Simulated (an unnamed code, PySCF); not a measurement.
Species: sum formula H2SiO2Cl (charge 0, doublet). It need not be the lowest isomer of its formula. SMILES: O[Si](O)Cl
Geometry from a B3LYP-D3(BJ)/def2-TZVP (unnamed code) optimisation:
```xyz
6

Si     0.1398    -0.0523     0.5727
Cl    -1.3069    -0.1180    -0.9231
O      0.9411     1.3879     0.5691
O      1.2641    -1.2010     0.2604
H      0.4302     2.1980     0.6574
H      2.1878    -0.9550     0.3806
```
Charge 0, spin multiplicity 2.


Quantity: enthalpy of formation at 298 K (from the atomisation energy, B3LYP-D3(BJ)/def2-TZVP harmonic zero-point and thermal terms from the unnamed code, and the atoms' enthalpies of formation in the G2/97 table, which holds older values for B and Si; no spin-orbit terms, and no core term in the frozen-core levels), in kcal/mol. Valence correlation only, unless marked. Open shells are spin-unrestricted. Spin-orbit coupling is left out. Non-relativistic unless marked X2C. The coupled-cluster limit lacks core correlation, which all-electron functionals hold. CBS(X,Y): correlation extrapolated as X^-3; Hartree-Fock from the larger set. The bracket is a focal-point correction in the basis named.

```json
[
 {"level": "HF/cc-pV(D+d)Z", "program": "unnamed code", "enthalpy of formation at 298 K (kcal/mol)": "32.5", "minus last row": "188.8"},
 {"level": "PBE-D3(BJ)/def2-TZVPD", "program": "unnamed code + dftd3", "enthalpy of formation at 298 K (kcal/mol)": "-162.8", "minus last row": "-6.5"},
 {"level": "r2SCAN/def2-TZVPD", "program": "unnamed code", "enthalpy of formation at 298 K (kcal/mol)": "-156.6", "minus last row": "-0.3"},
 {"level": "r2SCANh-D4/def2-TZVPD", "program": "unnamed code + dftd4", "enthalpy of formation at 298 K (kcal/mol)": "-151.1", "minus last row": "5.2"},
 {"level": "M06-2X/def2-TZVPD", "program": "PySCF", "enthalpy of formation at 298 K (kcal/mol)": "-157.9", "minus last row": "-1.6"},
 {"level": "LC-wPBE/def2-TZVPD", "program": "unnamed code", "enthalpy of formation at 298 K (kcal/mol)": "-147.9", "minus last row": "8.4"},
 {"level": "SCS-MP2/6-31G", "program": "unnamed code", "enthalpy of formation at 298 K (kcal/mol)": "1.8", "minus last row": "158.1"},
 {"level": "CCSD/STO-3G", "program": "unnamed code", "enthalpy of formation at 298 K (kcal/mol)": "-25.2", "minus last row": "131.1"},
 {"level": "CCSD/CBS(cc-pV(T+d)Z,cc-pV(Q+d)Z)", "program": "unnamed code", "enthalpy of formation at 298 K (kcal/mol)": "-144.4", "minus last row": "11.9"},
 {"level": "CCSD(T)/6-31G", "program": "unnamed code", "enthalpy of formation at 298 K (kcal/mol)": "6.5", "minus last row": "162.8"},
 {"level": "CCSD(T)/cc-pV(Q+d)Z", "program": "unnamed code", "enthalpy of formation at 298 K (kcal/mol)": "-148.1", "minus last row": "8.2"},
 {"level": "X2C-CCSD(T)/cc-pVTZ-DK", "program": "unnamed code", "enthalpy of formation at 298 K (kcal/mol)": "-128.7", "minus last row": "27.6"},
 {"level": "CCSD(T) with core electrons (1s frozen past Ne)/cc-pwCVTZ", "program": "unnamed code", "enthalpy of formation at 298 K (kcal/mol)": "-136.4", "minus last row": "19.9"},
 {"level": "RI-MP2/CBS(cc-pV(T+d)Z,cc-pV(Q+d)Z)+[CCSD(T)-MP2]/cc-pV(Q+d)Z", "program": "unnamed code", "enthalpy of formation at 298 K (kcal/mol)": "-156.0", "minus last row": "0.3"},
 {"level": "CCSD(T)/CBS(cc-pV(T+d)Z,cc-pV(Q+d)Z)", "program": "unnamed code", "enthalpy of formation at 298 K (kcal/mol)": "-156.3", "minus last row": "0.0"}
]
```
